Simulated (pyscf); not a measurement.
`[OH][SiH2][OH]` + `[H]` [doublet] → `[OH][SiH2]` [doublet] + `[OH2]`, a substitution at O (doublet surface; O–Si broken, H–O formed). Structures and frequencies: ωB97X-D3(BJ)/def2-SVP in PySCF. Correlated levels are frozen-core, on RHF or UHF. ΔMP2 is the change of the MP2 total energy from the triple- to the quadruple-zeta basis. Energies in kcal/mol from the separated reactants.

AM1 to PM7: differences of heats of formation from MOPAC. Open shells are spin-unrestricted. 

Q: In single points PM3 puts the saddle at 31.3 kcal/mol and the reaction energy at -2.0 kcal/mol. Should these be trusted to within a few kcal/mol? Compare with CCSD(T)/def2-TZVPP + ΔMP2(QZVPP).

A: CCSD(T)/def2-TZVPP + ΔMP2(QZVPP) gives ΔE‡ = 32.6 kcal/mol and ΔE = +10.3 kcal/mol. PM3 lies 1.4 kcal/mol under it in the barrier and 12.4 kcal/mol under it in the reaction energy, so on this step it does not hold to within 3.0 kcal/mol. CCSD(T)/def2-TZVPP + ΔMP2(QZVPP) has limits of its own. On the product side the descent ends in a complex, 7.0 kcal/mol under the separated species and 24.4 kcal/mol under the saddle at ωB97X-D3(BJ)/def2-TZVP. At the saddle there is also a short H–Si contact that neither side keeps. At ωB97X-D3(BJ) the barrier from the zero used here is 30.5 kcal/mol. The same reactants have a lower exit, to HO–SiH•–OH + H₂ (barrier +7.2 kcal/mol at ωB97M-D3(BJ), against +31.1 kcal/mol here). One saddle was located; it need not be the lowest between these sides. The angle at the attacked O is 49° (front-side attack). The CCSD(T) − MP2 part came from the unnamed code, without density fitting, on the same reference.
